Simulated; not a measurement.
**How the smallest direct gap on the k points sampled of α-quartz (SiO2) moves with the method**

No measured gap is used here.

Hartree–Fock and PBE are at the measured cell (12.56 Å³/atom), PBE-D4 and r²SCAN+rVV10 each at its own relaxed cell (12.61 and 12.27 Å³/atom).

Q: Put these levels in order of the smallest direct gap on the k points sampled that they give for α-quartz (SiO2), smallest first: Hartree–Fock, PBE, PBE-D4, r²SCAN+rVV10.

A: PBE-D4 (6.11 eV), PBE (6.33 eV), r²SCAN+rVV10 (6.87 eV), Hartree–Fock (16.92 eV)

At these levels the smallest gap is indirect and lower: Hartree–Fock 16.56, PBE 6.01, r²SCAN+rVV10 6.60, PBE-D4 5.84 eV. Computed values are for a static lattice.  The D4 term doesn't change the bands of a given structure, so PBE and PBE-D4 differ here through their cells and atomic positions. Cutoffs and k meshes differ between the levels. The program's density-functional and Hartree–Fock values are scalar-relativistic unless marked +SOC, with PAW data made under PBE.
